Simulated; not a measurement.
**Rock-salt MgSe**

Computed with PBE-D3(BJ) (plane waves, PAW).

Settings: plane-wave cutoff 500 eV, 10×10×10 k mesh, gaussian smearing 0.02 eV, scalar-relativistic PAW data made under PBE.

Cell (relaxed at this level):

```cif
data_MgSe
_chemical_formula_sum 'Mg1 Se1'
_space_group_name_H-M_alt 'P 1'
_space_group_IT_number 1
_cell_length_a 3.83543
_cell_length_b 3.83543
_cell_length_c 3.83543
_cell_angle_alpha 60.000
_cell_angle_beta 60.000
_cell_angle_gamma 60.000
loop_
_space_group_symop_operation_xyz
  'x, y, z'
loop_
_atom_site_label
_atom_site_type_symbol
_atom_site_fract_x
_atom_site_fract_y
_atom_site_fract_z
_atom_site_occupancy
Mg1 Mg 0.00000 0.00000 0.00000 1
Se1 Se 0.50000 0.50000 0.50000 1
```

```json
{
  "band_gap": "1.85 eV (on the SCF k mesh)"
}
```

Spin–orbit coupling is not included.

Computed values are for the static lattice.
